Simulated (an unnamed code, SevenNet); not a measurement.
Voigt–Reuss–Hill shear modulus (GPa) of 32 elemental metals, computed with the machine-learned potential SevenNet-0 (trained on PBE and PBE+U data) and with PBE (unnamed code, plane waves, PAW). The set holds measured phases with no doubt noted on the run or the magnetic state but for the caveats below. 4 more of the class have both values but aren't in it, for one of these reasons: built or high-temperature cells, doubts on the run or the magnetic state, unlike cells, values of zero, layered or molecular crystals. Solids without a value at one level (not run, failed, or a magnetic order lost), or held back for tests, aren't counted.

Every twentieth of the way through the set, in order of the shift (worked out from unrounded values):

| solid | SevenNet-0 | PBE | shift (%) |
|---|---|---|---|
| bcc K | 2.52 | 1.18 | -53 |
| fcc Pd | 45.0 | 41.6 | -7.6 |
| bcc Li | 5.14 | 5.05 | -1.7 |
| fcc Pt | 47.6 | 53.6 | +12.6 |
| fcc Ni | 83.7 | 98.6 | +17.8 |
| bcc Na | 2.23 | 2.90 | +30 |
| fcc Cu | 37.7 | 52.4 | +39 |
| hcp Co | 62.5 | 104 | +66 |
| fcc Ag | 15.7 | 27.9 | +78 |
| fcc Pb | 4.65 | 10.9 | +133 |
| fcc Au | 7.81 | 21.5 | +176 |
| hcp Zn | 14.8 | 41.8 | +183 |
| α-phase Ga | 8.99 | 30.1 | +235 |
| fcc Ir | 64.1 | 221 | +245 |
| hcp Be | 43.6 | 162 | +272 |
| double-hcp La | 4.37 | 17.0 | +288 |
| hcp Re | 38.5 | 176 | +358 |
| hcp Os | 55.1 | 263 | +377 |
| hcp Lu | 6.46 | 31.9 | +393 |
| hcp Y | 4.80 | 26.5 | +451 |
| hcp Hf | 6.89 | 56.2 | +715 |

The shift from SevenNet-0 to PBE has a median of +160 %, and eight in ten lie between -0.7 % and +392 %; PBE is the larger in 28 of 32. Each level is at its own cell, so the shift holds the change of volume too.

The unnamed code's runs of these crystals have no spin polarisation, but for bcc Fe, hcp Co, fcc Ni.

Density-functional runs with spin start from parallel moments for bcc Fe, parallel moments for hcp Co, parallel moments for fcc Ni.

Spin–orbit coupling is left out, also for the solids with elements from indium on (fcc Pt, hcp Os, double-hcp La, fcc Ir, hcp Re, hcp Hf, fcc Pb, hcp Lu, fcc Au); its size isn't shown.

Each level is taken at its own relaxed cell. The unnamed code's density-functional and Hartree–Fock values are scalar-relativistic unless marked +SOC, with PAW data made under PBE.
